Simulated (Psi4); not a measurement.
# C2H4O2 (acetic acid) at B2PLYP/6-311+G(d,p) (density fitting for correlation)

What is the vertical ionisation energy of C2H4O2 (acetic acid) at B2PLYP/6-311+G** (density fitting for correlation)? 

The calculation is run with Psi4 1.11.

1 further run of the same task is left out (it didn't finish).

## 1. The molecule

C2H4O2: 8 atoms, total charge 0, spin state singlet. SMILES: `CC(=O)O`. The shape is that of a PBE0-D4/def2-TZVP optimisation. This is one conformer, not always the lowest.

Bond lengths: C1–C2 1.495 Å, C2–O3 1.200 Å, C2–O4 1.346 Å, C1–H5 1.092 Å, C1–H6 1.092 Å, C1–H7 1.087 Å, O4–H8 0.968 Å. Angles: C1–C2–O3 126.0°, C1–C2–O4 111.6°, O3–C2–O4 122.4°, C2–C1–H5 109.8°, C2–C1–H6 109.8°, C2–C1–H7 109.6°, C2–O4–H8 106.4°, H5–C1–H6 107.3°, H5–C1–H7 110.2°, H6–C1–H7 110.2°.

## 2. A single-point energy at B2PLYP/6-311+G(d,p) (density fitting for correlation)

Contents of run.py:

```python
import psi4

psi4.set_memory('1600 MB')
psi4.set_num_threads(1)
psi4.set_output_file('run.log', False)

geom = psi4.geometry("""
0 1
C     -0.014500     0.930100    -0.238800
C      0.292500    -0.474400     0.172400
O      1.373300    -0.900900     0.472400
O     -0.812400    -1.243900     0.171800
H     -0.453400     0.934500    -1.238300
H     -0.751800     1.361000     0.441100
H      0.897000     1.521400    -0.227000
H     -0.530700    -2.127900     0.446200
symmetry c1
""")

psi4.set_options({
    'puream': True,
    'e_convergence': 1e-09,
    'd_convergence': 1e-08,
    'scf_type': 'pk',
    'dft_radial_points': 99,
    'dft_spherical_points': 590,
    'num_frozen_docc': 4,
})

result, w = psi4.energy("b2plyp/6-311+G**", return_wfn=True)
print(f'b2plyp/6-311+G** energy: {result:.10f} Eh')
```

Launch:

```console
$ python run.py
```

run.log:

```text
[...]
  Running in c1 symmetry.
[...]
  Nuclear repulsion =  121.695256622274343
[...]
  Multiplicity = 1
[...]
  Nalpha       = 16
  Nbeta        = 16
[...]
    Number of basis functions: 112
[...]
   @RKS iter   1:  -228.49939948673853   -4.50408e-01   6.79201e-03 DIIS/ADIIS
[...]
   @RKS iter  12:  -228.73147549918539   -1.16529e-12   1.64743e-09 DIIS
[...]
    Orbital Energies [Eh]
    ---------------------
    Doubly Occupied:
       1A    -19.781290     2A    -19.722491     3A    -10.767935
       4A    -10.632431     5A     -1.272438     6A     -1.174341
       7A     -0.880464     8A     -0.711177     9A     -0.589462
      10A     -0.575429    11A     -0.556115    12A     -0.488961
      13A     -0.482369    14A     -0.470341    15A     -0.400504
      16A     -0.361870
[...]
  @RKS Final Energy:  -228.73147549918539
   => Energetics <=
    Nuclear Repulsion Energy =            121.6952566222743428
    One-Electron Energy =                -552.9388526286849128
    Two-Electron Energy =                 216.6636871451918864
    DFT Exchange-Correlation Energy =     -14.1515666379666829
    Empirical Dispersion Energy =           0.0000000000000000
    VV10 Nonlocal Energy =                  0.0000000000000000
    Total Energy =                       -228.7314754991853931
[...]
 Multipole Moments:
 ------------------------------------------------------------------------------------
     Multipole            Electronic (a.u.)      Nuclear  (a.u.)        Total (a.u.)
 ------------------------------------------------------------------------------------
 L = 1.  Multiply by 2.5417464519 to convert [e a0] to [Debye]
 Dipole X            :          0.8570681           -1.5016879           -0.6446198
 Dipole Y            :         -3.0118276            3.2727274            0.2608998
 Dipole Z            :          0.9171112           -1.0977640           -0.1806527
 Magnitude           :                                                    0.7184976
[...]
```

The script printed:

```text
b2plyp/6-311+G** energy: -228.9587991806 Eh
```

It took 30 s on 1 thread of Intel Xeon Platinum 8559C (Emerald Rapids), shared host; peak memory 0.66 GiB.

## 3. The doublet cation

Contents of c2h4o2.xyz:

```xyz
8
C2H4O2
C     -0.014500     0.930100    -0.238800
C      0.292500    -0.474400     0.172400
O      1.373300    -0.900900     0.472400
O     -0.812400    -1.243900     0.171800
H     -0.453400     0.934500    -1.238300
H     -0.751800     1.361000     0.441100
H      0.897000     1.521400    -0.227000
H     -0.530700    -2.127900     0.446200
```

Contents of calc.py:

```python
import psi4

psi4.set_memory('1600 MB')
psi4.set_num_threads(1)
psi4.set_output_file('run.log', False)

with open('c2h4o2.xyz') as f:
    atoms = ''.join(f.readlines()[2:])
mol = psi4.geometry('1 2\n' + atoms + 'symmetry c1\nno_reorient\nno_com')

options = {'basis': '6-311+G**', 'reference': 'uks', 'puream': True, 'e_convergence': 1e-09, 'd_convergence': 1e-08, 'scf_type': 'pk', 'dft_radial_points': 99, 'dft_spherical_points': 590, 'num_frozen_docc': 4, 'maxiter': 200}
psi4.set_options(options)

result = psi4.energy("b2plyp")
print(f'b2plyp energy: {result:.10f} Eh')
for k, v in sorted(psi4.core.scalar_variables().items()):
    print(f'{k:45s} {v:18.10f}')
```

Launch:

```console
$ python calc.py
```

run.log:

```text
[...]
  Running in c1 symmetry.
[...]
  Nuclear repulsion =  121.695256622274343
[...]
  Multiplicity = 2
[...]
  Nalpha       = 16
  Nbeta        = 15
[...]
    Number of basis functions: 112
[...]
   @UKS iter   1:  -228.21281612381935   -1.63825e-01   4.92434e-03 ADIIS/DIIS
[...]
   @UKS iter  16:  -228.34933573862941   -6.28120e-12   6.56295e-09 DIIS
[...]
   @S^2 Observed:                7.593348499E-01
[...]
    Orbital Energies [Eh]
    ---------------------
    Alpha Occupied:
       1A    -20.159388     2A    -20.072670     3A    -11.079255
       4A    -10.874223     5A     -1.639211     6A     -1.505688
       7A     -1.143825     8A     -0.989380     9A     -0.945949
      10A     -0.910846    11A     -0.869518    12A     -0.777223
      13A     -0.740271    14A     -0.731902    15A     -0.716358
      16A     -0.703446
    Alpha Virtual:
      17A     -0.230283    18A     -0.155420    19A     -0.113509
      20A     -0.086682    21A     -0.082219    22A     -0.069779
      23A     -0.054257    24A     -0.042007    25A     -0.029022
[...]
  @UKS Final Energy:  -228.34933573862941
   => Energetics <=
    Nuclear Repulsion Energy =            121.6952566222743428
    One-Electron Energy =                -543.4036397040166548
    Two-Electron Energy =                 207.3339326278057513
    DFT Exchange-Correlation Energy =     -13.9748852846928227
    Empirical Dispersion Energy =           0.0000000000000000
    VV10 Nonlocal Energy =                  0.0000000000000000
    Total Energy =                       -228.3493357386294065
[...]
 Multipole Moments:
 ------------------------------------------------------------------------------------
     Multipole            Electronic (a.u.)      Nuclear  (a.u.)        Total (a.u.)
 ------------------------------------------------------------------------------------
 L = 1.  Multiply by 2.5417464519 to convert [e a0] to [Debye]
 Dipole X            :         -9.6953591           10.0463510            0.3509919
 Dipole Y            :         23.3094452          -24.0660402           -0.7565950
 Dipole Z            :         -7.6394302            7.8937640            0.2543338
 Magnitude           :                                                    0.8719616
[...]
```

The script printed:

```text
b2plyp energy: -228.5609460806 Eh
B2PLYP DOUBLE-HYBRID CORRECTION ENERGY             -0.2116103420
B2PLYP TOTAL ENERGY                              -228.5609460806
CURRENT ENERGY                                   -228.5609460806
CURRENT REFERENCE ENERGY                         -228.3493357386
DD SOLVATION ENERGY                                 0.0000000000
DFT FUNCTIONAL TOTAL ENERGY                      -228.3493357386
DFT TOTAL ENERGY                                 -228.5609460806
DFT VV10 ENERGY                                     0.0000000000
DFT XC ENERGY                                     -13.9748852847
DOUBLE-HYBRID CORRECTION ENERGY                    -0.2116103420
GRID ELECTRONS ALPHA                               15.9999999837
GRID ELECTRONS BETA                                15.0000000017
GRID ELECTRONS TOTAL                               30.9999999854
NUCLEAR REPULSION ENERGY                          121.6952566223
ONE-ELECTRON ENERGY                              -543.4036397040
PCM POLARIZATION ENERGY                             0.0000000000
PE ENERGY                                           0.0000000000
SCF ITERATION ENERGY                             -228.3493357386
SCF ITERATIONS                                     16.0000000000
SCF TOTAL ENERGY                                 -228.3493357386
TWO-ELECTRON ENERGY                               207.3339326278
XC GRID RADIAL POINTS                              99.0000000000
XC GRID SPHERICAL POINTS                          590.0000000000
XC GRID TOTAL POINTS                           447149.0000000000
```

Wall time 53 s (1 thread of Intel Xeon Platinum 8559C (Emerald Rapids), shared host); peak memory 0.66 GiB.

## 4. Outcome

Level: B2PLYP/6-311+G** (density fitting for correlation), 4 core orbitals frozen.

| quantity | value |
| --- | --- |
| singlet C2H4O2: total energy | -228.95880 Eh |
| singlet C2H4O2: HOMO energy (SCF part's orbitals) | -9.85 eV |
| singlet C2H4O2: LUMO energy (SCF part's orbitals) | 0.70 eV |
| singlet C2H4O2: HOMO–LUMO gap (SCF part's orbitals) | 10.55 eV |
| doublet cation: total energy | -228.56095 Eh |
| doublet cation: HOMO energy (SCF part's orbitals) (highest over α and β) | -19.06 eV |
| doublet cation: LUMO energy (SCF part's orbitals) (lowest over α and β) | -11.05 eV |
| doublet cation: ⟨S²⟩ | 0.759 |
| vertical ionisation energy (to the doublet cation) | 10.826 eV |

In words: The vertical ionisation energy comes to 10.83 eV (1045 kJ/mol). The negative HOMO energy of the first species, 9.85 eV, lies 0.98 eV below that difference.
